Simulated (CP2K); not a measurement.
# PBE0/TZV2P-MOLOPT-PBE0-GTH (core potential) run of BH3O2 (SMILES OBO), part 2 of 2

CP2K 2026.2. Earlier steps stand in the parts before.

**3. The doublet cation at the same level**

qs.inp reads:

```
&GLOBAL
 PROJECT_NAME qs
 RUN_TYPE ENERGY
 PRINT_LEVEL MEDIUM
&END GLOBAL

&FORCE_EVAL
 METHOD QUICKSTEP
 &DFT
  BASIS_SET_FILE_NAME BASIS_MOLOPT_UZH
  BASIS_SET_FILE_NAME BASIS_ADMM_UZH
  POTENTIAL_FILE_NAME POTENTIAL_UZH
  CHARGE 1
  MULTIPLICITY 2
  UKS T
  # Quickstep
  &QS
   METHOD GPW
   EPS_DEFAULT 1.0E-10
  &END QS
  # real-space grids
  &MGRID
   CUTOFF 400
   REL_CUTOFF 50
   NGRIDS 4
  &END MGRID
  &POISSON
   PERIODIC NONE
   POISSON_SOLVER MULTIPOLE
  &END POISSON
  # self-consistent field
  &SCF
   SCF_GUESS ATOMIC
   EPS_SCF 1.0E-06
   MAX_SCF 60
   ADDED_MOS 3
   &DIAGONALIZATION
    ALGORITHM STANDARD
   &END DIAGONALIZATION
   &MIXING
    METHOD DIRECT_P_MIXING
    ALPHA 0.4
   &END MIXING
  &END SCF
  &XC
   &XC_FUNCTIONAL
    &PBE
     SCALE_X 0.75
     SCALE_C 1.0
    &END PBE
   &END XC_FUNCTIONAL
   &HF
    FRACTION 0.25
    &SCREENING
     EPS_SCHWARZ 1.0E-09
     SCREEN_ON_INITIAL_P F
    &END SCREENING
    &INTERACTION_POTENTIAL
     POTENTIAL_TYPE COULOMB
    &END INTERACTION_POTENTIAL
    &MEMORY
     MAX_MEMORY 1050
    &END MEMORY
   &END HF
  &END XC
  &AUXILIARY_DENSITY_MATRIX_METHOD
   ADMM_TYPE ADMMS
   EXCH_CORRECTION_FUNC PBEX
  &END AUXILIARY_DENSITY_MATRIX_METHOD
  &PRINT
   &MOMENTS
    PERIODIC F
    REFERENCE COM
    MAX_MOMENT 1
   &END MOMENTS
   &MO ON
    ENERGIES T
    OCCUPATION_NUMBERS T
    NDIGITS 6
    &EACH
     QS_SCF 0
    &END EACH
    ADD_LAST NUMERIC
   &END MO
   &HIRSHFELD OFF
   &END HIRSHFELD
  &END PRINT
 &END DFT
 &SUBSYS
  # box in angstrom
  &CELL
   ABC [angstrom] 9.9 8.1 9.4
   PERIODIC NONE
  &END CELL
  &COORD
   O      3.798550     3.504950     4.407100
   B      5.024250     4.057550     4.586000
   O      5.555350     3.975650     5.831400
   H      3.480050     3.595950     3.508300
   H      5.612550     4.595050     3.682800
   H      6.419950     4.383550     5.891700
  &END COORD
  &KIND O
   BASIS_SET ORB TZV2P-MOLOPT-PBE0-GTH-q6
   BASIS_SET AUX_FIT admm-tzp-q6
   POTENTIAL GTH-PBE0-q6
  &END KIND
  &KIND B
   BASIS_SET ORB TZV2P-MOLOPT-PBE0-GTH-q3
   BASIS_SET AUX_FIT admm-tzp-q3
   POTENTIAL GTH-PBE0-q3
  &END KIND
  &KIND H
   BASIS_SET ORB TZV2P-MOLOPT-PBE0-GTH-q1
   BASIS_SET AUX_FIT admm-tzp-q1
   POTENTIAL GTH-PBE0-q1
  &END KIND
 &END SUBSYS
&END FORCE_EVAL
```

On the command line:

```sh
OMP_NUM_THREADS=1 cp2k.psmp qs.inp > qs.out
```

Output:

```text
CP2K| version string:                                       CP2K version 2026.2
 CP2K| Input file name                                                    qs.inp

 GLOBAL| Basis set file name                                    BASIS_MOLOPT_UZH
 GLOBAL| Potential file name                                       POTENTIAL_UZH
 GLOBAL| Coordinate file name                                      __STD_INPUT__
 GLOBAL| Method name                                                        CP2K
 GLOBAL| Project name                                                         qs
 GLOBAL| Run type                                                         ENERGY
 GLOBAL| FFT library                                                       FFTW3
 GLOBAL| Diagonalization library                                       ScaLAPACK
 GLOBAL| Global print level                                               MEDIUM
 GLOBAL| Total number of message passing processes                             1
 GLOBAL| Number of threads for this process                                    1
 GLOBAL| CPU model name                     Intel(R) Xeon(R) Processor @ 2.70GHz

 CELL| Volume [angstrom^3]:                                           753.786000
 CELL| Vector a [angstrom]:       9.900     0.000     0.000   |a| =     9.900000
 CELL| Vector b [angstrom]:       0.000     8.100     0.000   |b| =     8.100000
 CELL| Vector c [angstrom]:       0.000     0.000     9.400   |c| =     9.400000
 CELL| Angle (b,c), alpha [degree]:                                    90.000000
 CELL| Angle (a,c), beta  [degree]:                                    90.000000
 CELL| Angle (a,b), gamma [degree]:                                    90.000000
 CELL| Numerically orthorhombic:                                             YES
 CELL| Periodicity                                                          NONE

 GENERATE|  Preliminary Number of Bonds generated:                             0
 GENERATE|  Achieved consistency in connectivity generation.

 PW_GRID| Information for grid number                                          1
 PW_GRID| Cutoff [a.u.]                                                     32.5
 PW_GRID| spherical cutoff:                                                   NO
 PW_GRID|   Bounds   1              0      49                Points:          50
 PW_GRID|   Bounds   2              0      49                Points:          50
 PW_GRID|   Bounds   3              0      49                Points:          50
 PW_GRID| Volume element (a.u.^3)  0.4069E-01     Volume (a.u.^3)      5086.8001
 PW_GRID| Grid span                                                    HALFSPACE

 DFT| Spin unrestricted (spin-polarized) Kohn-Sham calculation               UKS
 DFT| Multiplicity                                                             2
 DFT| Number of spin states                                                    2
 DFT| Charge                                                                   1
 DFT| Self-interaction correction (SIC)                                       NO
 DFT| Cutoffs: density                                              1.000000E-10
 DFT|          gradient                                             1.000000E-10
 DFT|          tau                                                  1.000000E-10
 DFT|          cutoff_smoothing_range                               0.000000E+00
 DFT| XC density smoothing                                                  NONE
 DFT| XC derivatives                                                          PW

 FUNCTIONAL| PBE:

 QS| Method:                                                                 GPW
 QS| Density plane wave grid type                        NON-SPHERICAL FULLSPACE
 QS| Number of grid levels:                                                    4
 QS| Density cutoff [a.u.]:                                                200.0
 QS| Multi grid cutoff [a.u.]: 1) grid level                               200.0
 QS|                           2) grid level                                66.7
 QS|                           3) grid level                                22.2
 QS|                           4) grid level                                 7.4
 QS| Grid level progression factor:                                          3.0
 QS| Relative density cutoff [a.u.]:                                        25.0
 QS| Interaction thresholds: eps_pgf_orb:                                1.0E-05
 QS|                         eps_filter_matrix:                          0.0E+00
 QS|                         eps_core_charge:                            1.0E-12
 QS|                         eps_rho_gspace:                             1.0E-10
 QS|                         eps_rho_rspace:                             1.0E-10
 QS|                         eps_gvg_rspace:                             1.0E-05
 QS|                         eps_ppl:                                    1.0E-02
 QS|                         eps_ppnl:                                   1.0E-07

 ADMM| Specific ADMM type specified                                        ADMMS
 ADMM| Density matrix purification method                                   NONE
 ADMM| Orbital projection with charge constrain
 ADMM| Use Merlot (2014) scaling model
 ADMM| eps_filter                                                0.000000000
 ADMM| Exchange functional in correction term                               PBEX

 ATOMIC KIND INFORMATION

  1. Atomic kind: O                                     Number of atoms:       2

     Orbital Basis Set                                  TZV2P-MOLOPT-PBE0-GTH-q6

[... 192 lines left out ...]
  Step     Update method      Time    Convergence         Total energy    Change
[... 1 line left out ...]
  Decoupling Energy:                                               0.0949378921
[... 2 lines left out ...]
  Decoupling Energy:                                               0.0929380615
[... 1 line left out ...]
  Decoupling Energy:                                               0.0917873419
[... 1 line left out ...]
  Decoupling Energy:                                               0.0912914100
[... 1 line left out ...]
  Decoupling Energy:                                               0.0910904503
[... 1 line left out ...]
  Decoupling Energy:                                               0.0909899692
[... 1 line left out ...]
  Decoupling Energy:                                               0.0908733320
[... 1 line left out ...]
  Decoupling Energy:                                               0.0908622741
[... 1 line left out ...]
  Decoupling Energy:                                               0.0908693148
[... 1 line left out ...]
  Decoupling Energy:                                               0.0908659265
[... 1 line left out ...]
  Decoupling Energy:                                               0.0908651278
[... 1 line left out ...]
  Decoupling Energy:                                               0.0908649213
[... 1 line left out ...]
  Decoupling Energy:                                               0.0908658936
[... 1 line left out ...]
  Decoupling Energy:                                               0.0908646820
[... 1 line left out ...]
  Decoupling Energy:                                               0.0908653913
[... 1 line left out ...]
  Decoupling Energy:                                               0.0908654065
[... 1 line left out ...]
  Decoupling Energy:                                               0.0908653582
[... 1 line left out ...]
  Decoupling Energy:                                               0.0908653811
[... 1 line left out ...]
  Decoupling Energy:                                               0.0908653813
[... 1 line left out ...]
  Decoupling Energy:                                               0.0908653616
[... 1 line left out ...]
  Decoupling Energy:                                               0.0908653548
[... 1 line left out ...]
  Decoupling Energy:                                               0.0908653496
[... 1 line left out ...]
  Decoupling Energy:                                               0.0908653271
[... 1 line left out ...]
  Decoupling Energy:                                               0.0908652880
    24 DIIS/Diag.  0.27E-05    8.7     0.00003366       -36.2873642753 -2.86E-09
  Decoupling Energy:                                               0.0908652878
    25 DIIS/Diag.  0.27E-05    8.8     0.00015889       -36.2873642751  1.79E-10
  Decoupling Energy:                                               0.0908652624
    26 DIIS/Diag.  0.12E-05    8.7     0.00003372       -36.2873642755 -3.80E-10
  Decoupling Energy:                                               0.0908652686
    27 DIIS/Diag.  0.48E-06    8.8     0.00000953       -36.2873642755 -4.62E-11
  Decoupling Energy:                                               0.0908652675
    28 DIIS/Diag.  0.32E-06    8.2     0.00000830       -36.2873642755  7.03E-13
  Decoupling Energy:                                               0.0908652680
    29 DIIS/Diag.  0.11E-06    8.1     0.00000253       -36.2873642756 -7.06E-12
  Decoupling Energy:                                               0.0908652691
    30 DIIS/Diag.  0.67E-07    8.0     0.00000158       -36.2873642755  5.12E-12
  Decoupling Energy:                                               0.0908652695
    31 DIIS/Diag.  0.82E-07    7.9     0.00000016       -36.2873642755 -2.78E-12

  *** SCF run converged in    31 steps ***

  Electronic density on regular grids:        -16.9999999994        0.0000000006
  Core density on regular grids:               17.9999999990       -0.0000000010
  Total charge density on r-space grids:        0.9999999996
  Total charge density g-space grids:           0.9999999996

  Overlap energy of the core charge distribution:               0.00000132470126
  Self energy of the core charge distribution:                -92.87762280907937
  Core Hamiltonian energy:                                     26.88119719117437
  Hartree energy:                                              38.50021379160741
  Exchange-correlation energy:                                 -6.76444765529737
  Hartree-Fock Exchange energy:                                -2.02670611865508

  Total energy:                                               -36.28736427554878

 MO| ALPHA EIGENVALUES AND OCCUPATION NUMBERS
 MO|
 MO|  Index      Eigenvalue [a.u.]        Eigenvalue [eV]             Occupation
 MO|      1              -1.405405             -38.243002               1.000000
 MO|      2              -1.378471             -37.510108               1.000000
 MO|      3              -0.918178             -24.984899               1.000000
[... 8 lines of this table left out ...]
 MO|     12              -0.165466              -4.502565               0.000000
 MO| Sum:                                                               9.000000
 MO| E(Fermi):           -0.651401 a.u.        -17.725510 eV
 MO| Band gap:            0.408957 a.u.         11.128299 eV

 MO| BETA EIGENVALUES AND OCCUPATION NUMBERS
 MO|
 MO|  Index      Eigenvalue [a.u.]        Eigenvalue [eV]             Occupation
 MO|      1              -1.376721             -37.462491               1.000000
 MO|      2              -1.348339             -36.690184               1.000000
 MO|      3              -0.909829             -24.757700               1.000000
[... 7 lines of this table left out ...]
 MO|     11              -0.169423              -4.610236               0.000000
 MO| Sum:                                                               8.000000
 MO| E(Fermi):           -0.630171 a.u.        -17.147813 eV
 MO| Band gap:            0.098667 a.u.          2.684864 eV

  Integrated spin density:                                          0.9999999997
  Integrated absolute spin density:                                 1.1521558253
  Ideal and single determinant S**2 :                    0.750000       0.763153

 !-----------------------------------------------------------------------------!
                     Mulliken Population Analysis

 #  Atom  Element  Kind  Atomic population (alpha,beta) Net charge  Spin moment
       1     O        1         3.180966     2.771217     0.047817     0.409749
       2     B        2         1.313566     1.330377     0.356057    -0.016812
       3     O        1         3.180722     2.771960     0.047317     0.408762
       4     H        3         0.390956     0.399622     0.209422    -0.008666
       5     H        3         0.542840     0.327153     0.130007     0.215687
       6     H        3         0.390950     0.399670     0.209380    -0.008720
 # Total charge and spin        9.000000     8.000000     1.000000     1.000000

 !-----------------------------------------------------------------------------!

 ELECTRIC/MAGNETIC MOMENTS
  Reference Point [Bohr]              9.05453552      7.26580764      9.34174899
  Charges
    Electronic=    -17.00000000    Core=    18.00000000    Total=     1.00000000
  Dipoles are based on the traditional operator.
  Dipole moment [Debye]
    X=  0.1793153E+01 Y=  0.1648734E+01 Z= -0.2764768E+01  Total=      3.6847882

 ENERGY| Total FORCE_EVAL ( QS ) energy [hartree]            -36.287364275548782

 MEMORY| Estimated peak process memory [MiB]                                1064

 -------------------------------------------------------------------------------
 ----                             MULTIGRID INFO                            ----
 -------------------------------------------------------------------------------
 count for grid        1:          31852          cutoff [a.u.]          200.00
 count for grid        2:          16103          cutoff [a.u.]           66.67
 count for grid        3:          10671          cutoff [a.u.]           22.22
 count for grid        4:           3018          cutoff [a.u.]            7.41
 total gridlevel count  :          61644

 -------------------------------------------------------------------------------
 -                                                                             -
 -                                T I M I N G                                  -
 -                                                                             -
 -------------------------------------------------------------------------------
 SUBROUTINE                       CALLS  ASD         SELF TIME        TOTAL TIME
                                MAXIMUM       AVERAGE  MAXIMUM  AVERAGE  MAXIMUM
 CP2K                                 1  1.0    0.024    0.024  281.675  281.675
 qs_energies                          1  2.0    0.000    0.000  280.543  280.543
 scf_env_do_scf                       1  3.0    0.000    0.000  279.337  279.337
 scf_env_do_scf_inner_loop           31  4.0    0.005    0.005  279.337  279.337
 qs_ks_update_qs_env                 31  5.0    0.001    0.001  263.022  263.022
 rebuild_ks_matrix                   31  6.0    0.000    0.000  263.014  263.014
 qs_ks_build_kohn_sham_matrix        31  7.0    0.012    0.012  263.014  263.014
 qs_vxc_create                      124  9.5    0.009    0.009  187.445  187.445
 fft_wrap_pw1pw2                   3018 11.8    0.100    0.100  163.246  163.246
 fft_wrap_pw1pw2_200               1896 13.2    3.166    3.166  158.645  158.645
 xc_vxc_pw_create                    62  9.0    3.704    3.704  128.402  128.402
 xc_rho_set_and_dset_create         124 11.5    5.597    5.597  124.487  124.487
 xc_pw_derive                      1116 12.0    0.043    0.043  117.664  117.664
 admm_mo_merge_ks_matrix             31  8.0    0.000    0.000   88.519   88.519
 merge_ks_matrix_none                31  9.0    0.005    0.005   88.518   88.518
 -------------------------------------------------------------------------------

 -------------------------------------------------------------------------------
```

It took 4.7 min on 1 thread of Intel Xeon at 2.70GHz, shared host; peak memory 1 GiB.

**4. Summary of results**

The summary covers parts 1 to 2.

Level: PBE0/TZV2P-MOLOPT-PBE0-GTH (core potential).

| quantity | value |
| --- | --- |
| singlet BH3O2: total energy | -36.72164 Eh |
| singlet BH3O2: dipole moment | 2.27 D |
| singlet BH3O2: HOMO energy | -9.14 eV |
| singlet BH3O2: LUMO energy | 0.85 eV |
| singlet BH3O2: HOMO–LUMO gap | 9.99 eV |
| doublet cation: total energy | -36.28736 Eh |
| doublet cation: HOMO energy (highest over α and β) | -17.15 eV |
| doublet cation: LUMO energy (lowest over α and β) | -14.46 eV |
| doublet cation: ⟨S²⟩ | 0.763 |
| vertical ionisation energy (to the doublet cation) | 11.817 eV |

What this shows: Removing an electron at fixed nuclei costs 11.82 eV (1140 kJ/mol). The negative HOMO energy of the first species, 9.14 eV, lies 2.68 eV below that difference.
